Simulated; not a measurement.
A set of cells, compared by their volume per atom.

Cell A: Au (fcc, Fm-3m), 1 atom in the cell, k-point mesh 26×26×26 on the run's own vectors.
```
CELL_PARAMETERS angstrom
      0.00000     2.07893     2.07893
      2.07893     0.00000     2.07893
      2.07893     2.07893     0.00000
ATOMIC_POSITIONS crystal
  Au 0.00000 0.00000 0.00000
```

Cell B: Au (diamond, Fd-3m), 2 atoms in the cell; this is a structure built by hand that this text hasn't matched to a measured one, k-point mesh 18×18×18 on the run's own vectors.
```
Au
1.0
    0.00000     3.08086     3.08086
    3.08086     0.00000     3.08086
    3.08086     3.08086     0.00000
Au
2
Direct
  0.50000   0.50000   0.50000
  0.75000   0.75000   0.75000
```

Plane-wave PAW calculations with the program, its default PAW set. Each column's cells are at rest at that level. The structures are the rest points that the relaxations reached, not proven lowest. The meshes named are those of the closing points.

Values (Å³):

```tsv
system	PBE	r2SCAN (own geometry)
A	17.97	17.54
B	29.24	28.04
```

With PBE the value of B exceeds that of A by 11.27 Å³. With r2SCAN (own geometry) the value of B exceeds that of A by 10.5 Å³.
